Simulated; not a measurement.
Results of PBEsol (plane waves, PAW) for chalcopyrite AgAlSe2.

Settings: plane-wave cutoff 520 eV, 8×8×8 k mesh, Fermi–Dirac smearing 0.01 eV, no spin polarisation, scalar-relativistic PAW data made under PBE.

Energies at three volumes about the minimum:

```
V (Å³/atom)  E − E_lowest (meV/atom)
-----------  -----------------------
23.567                          1.93
24.048                          0.00
24.529                          1.79
```

Question: Fit a parabola by hand: where is the minimum, and what is the bulk modulus?

Answer: Slopes: (0.00 − 1.93)/(24.048 − 23.567) = -4.012 and (1.79 − 0.00)/(24.529 − 24.048) = 3.721 meV/Å³. Curvature E″ = 2 × (3.721 − (-4.012))/(24.529 − 23.567) = 16.077 meV/Å⁶. From the middle of the first interval, the slope vanishes at V0 = 23.8075 − (-4.012)/16.077 = 24.057 Å³/atom. B = V0 E″ = 24.057 × 16.077 meV/Å³ × 0.1602 GPa per meV/Å³ = 62.0 GPa. The full Birch–Murnaghan fit to all volumes gives V0 = 24.048 Å³/atom and B0 = 61.8 GPa.

Shape and atoms are relaxed at each volume.

Note: the bulk modulus comes from volumes at which shape and atoms were relaxed.

The program is a first-principles code.
